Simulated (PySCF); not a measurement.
Identify the unknown among the candidates.

All candidates are C5H10O.

| technique | computed result |
| --- | --- |
| Triplet | lowest triplet excitation (Tamm–Dancoff): 4.32 eV [TDA CAM-B3LYP/def2-SVPD] |
| 13C NMR | chemical shifts (computed TMS as zero) by class: 165.8 (1 C), 90.4 (1 C), 71.2 (1 C), 22.6 (2 C) ppm [GIAO CAM-B3LYP/pcSseg-2] |
| NMR, other nuclei | isotropic shieldings of nuclei other than C and H, by class: 168 (1 O) ppm [GIAO CAM-B3LYP/pcSseg-2] |
| Rotational structure | rotational constants A, B, C: 6.315, 2.440, 2.041 GHz [PBE0-D3(BJ)/def2-SVP] |
| 1H NMR | chemical shifts (computed TMS as zero) by class: 6.70 (1 H), 4.16 (1 H), 4.09 (1 H), 4.06 (1 H), 1.21 (6 H) ppm [GIAO CAM-B3LYP/pcSseg-2] |
| UV, strongest line | among the 10 lowest singlet transitions: S2 at 6.82 eV (182 nm, f = 0.131) [TDDFT CAM-B3LYP/def2-SVPD] |
| Polarisability | 67.3 au [CAM-B3LYP/def2-SVPD] |
| UV, first state | lowest singlet excitation: 6.49 eV (191 nm, f = 0.032) [TDDFT CAM-B3LYP/def2-SVPD] |

Electronic properties: PySCF, gas phase, density fitting. Levels stand in brackets. Isolated species at its PBE0-D3(BJ)/def2-SVP geometry (one conformer only). NMR classes are plain means over equivalent atoms (diastereotopic ones count apart unless rotation or inversion swaps them), as if these changed places fast.

Question: Which candidate is it?
A. `C[C@H]1CCOC1`
B. `CC(=O)C(C)C`
C. `C=COC(C)C`

Answer: C. It is `C=COC(C)C`. Numbering: `[CH2:1]=[CH:2][O:3][CH:4]([CH3:5])[CH3:6]`. Its formula, C5H10O, gives 1 degree of unsaturation: 0 rings and 1 π bond in the structure found. 5 carbons fall into 4 classes; from least to most shielded: vinylic carbon bearing oxygen [C2] (165.8 ppm), terminal =CH2 carbon [C1] (90.4 ppm), sp3 carbon bound to oxygen [C4] (71.2 ppm), methyl carbon [C5/C6] (22.6 ppm, 2 C, up to 5.1 ppm apart in this geometry). Hydrogen classes from least to most shielded: 1 H on a vinylic carbon bearing oxygen, C2 (6.70 ppm), 1 H on an sp3 carbon bound to oxygen, C4 (4.16 ppm), 1 H on a terminal =CH2 carbon, C1 (4.09 ppm), 1 H on a terminal =CH2 carbon, C1 (4.06 ppm), 6 H on 2 methyl carbons, C5/C6 (1.21 ppm, a mean of values up to 1.3 ppm apart in this geometry). The other shieldings belong to: 168 ppm, ether oxygen [O3]. The optimised geometry has point group C1 and is an asymmetric top.

The others, at the same levels:
- `C[C@H]1CCOC1` fails: its computed lowest singlet excitation is 7.10 eV (175 nm, f = 0.010) (against 6.49 eV), static isotropic polarisability is 62.6 au (against 67.3 au) and rotational constant A is 6.706 GHz (against 6.315 GHz).
- `CC(=O)C(C)C` fails: its computed lowest singlet excitation is 4.46 eV (278 nm, f = 0.000) (against 6.49 eV), lowest triplet excitation (Tamm–Dancoff) is 3.89 eV (against 4.32 eV) and strongest line among the 10 lowest singlet transitions is S8 at 8.51 eV (146 nm, f = 0.066) (against S2 at 6.82 eV).

Each candidate is one conformer, not necessarily the lowest. Dipoles, sizes and rotational constants follow the conformer. The torsions of the flexible species, by atom-mapped SMILES:
- `[CH2:1]=[CH:2][O:3][CH:4]([CH3:5])[CH3:6]`: C1–C2–O3–C4 1°, C2–O3–C4–C5 -158°
- `[CH3:1][C:2](=[O:3])[CH:4]([CH3:5])[CH3:6]`: C1–C2–C4–C5 -178°

The conformers of `C[C@H]1CCOC1` aren't listed.

Wall times with 16 atoms in the input: PBE0-D3(BJ)/def2-SVP geometry optimisation (2 runs), 32 to 58 s each; CAM-B3LYP/pcSseg-2 NMR shielding, 58 s; TDDFT CAM-B3LYP/def2-SVPD (3 runs), 46 to 75 s each. They ran on one thread of Arm Neoverse V2 (where recorded). Each time covers all that its run computed. Some hosts were shared with other jobs.
